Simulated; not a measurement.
in.yaml

```yaml
crystal:
  periodic: [false, false, false]
  atoms:
    - {symbol: Si, position_ang: [-0.083872, 0.000000, 0.000000]}
    - {symbol: H, position_ang: [-0.578744, 1.399708, 0.000000]}
    - {symbol: H, position_ang: [-0.578743, -0.699854, 1.212183]}
    - {symbol: H, position_ang: [-0.578744, -0.699854, -1.212183]}
    - {symbol: H, position_ang: [1.297128, 0.000000, 0.000000]}
    - {symbol: H, position_ang: [2.776128, 0.000000, 0.000000]}
basis:
  gaussian: {orbitals: 6-31G}
magnetization: {spin_polarized: false, initial_magnetization: 1}
hamiltonian: {xc: {name: B3LYP}}
correlation: {method: ccsd, electrons: outside_noble_gas}
scf: {omitted_lower_state_checks: [cluster_reference]}
```

```sh
$ dft run in.yaml --threads 1 --pin off --events-out ev --progress --plain --max-ram 2393MiB
```

Output:

```
these checks for a lower state are left out or cut short: cluster_reference
300 factors; integrals over basis functions are off by at most 2.7e-4 eV
mean field evaluation 1: about -7954.7152 eV, gradient 6.8e0 eV
mean field evaluation 2: about -7954.7113 eV, gradient 6.8e0 eV
mean field evaluation 4: about -7954.9864 eV, gradient 1.0e0 eV
mean field evaluation 8: about -7954.9918 eV, gradient 3.4e-3 eV
mean field -7954.99175436 eV, -292.3405548856 hartree, gradient 3.6e-6 eV, S^2 0.750000; 0 other end points of the search recorded, 0 dependent functions left out
5 core orbitals not correlated: weight in the atoms' cores, before any rotation towards them, 1.000 or more for the frozen orbitals, at most 0.000 for the correlated occupied ones
reference -7936.06513800 eV, -291.6450145635 hartree; 5, 4 occupied and 13, 14 virtual orbitals, 300 factors
second order -1.76600956 eV of doubles, -0.15149556 eV of singles
cycle   1  -2.33122434 eV  change   -4.2e-1 eV  update   4.9e-2
cycle   2  -2.50431355 eV  change   -1.7e-1 eV  update   1.8e-2
cycle   3  -2.51272690 eV  change   -8.4e-3 eV  update   3.8e-3
cycle   4  -2.51351940 eV  change   -7.9e-4 eV  update   9.8e-4
cycle   5  -2.51353981 eV  change   -2.0e-5 eV  update   3.8e-4
cycle   6  -2.51356446 eV  change   -2.5e-5 eV  update   1.6e-4
cycle   7  -2.51361155 eV  change   -4.7e-5 eV  update   6.9e-5
cycle   8  -2.51361549 eV  change   -3.9e-6 eV  update   2.5e-5
cycle   9  -2.51360624 eV  change    9.2e-6 eV  update   7.7e-6
Total energy: -7938.57874424 eV, -291.7373878890 hartree
Checks for a lower state left out: cluster_reference
```

Ran on 1 thread of Arm Neoverse V1, shared host: 0.87 s wall, 0.16 GiB peak host memory.
